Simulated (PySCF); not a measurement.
Computed with B3LYP-D3(BJ)/def2-TZVP (PySCF). Isolated molecules, 0 K electronic values unless said otherwise. One relaxed conformer stands for a flexible species; it need not be the lowest. B3LYP has the VWN-RPA correlation part, as in Gaussian. 

Reference species (SMILES): `CC(C)=O` (neutral, multiplicity 1).

* **HOMO**: -6.99 eV

Changed species: `CC(=C)O` (C–C–O–H torsion 0°).

**Question.** Give the shifts of the HOMO.

**Answer.** the HOMO rises by 0.59 eV, to -6.40 eV.
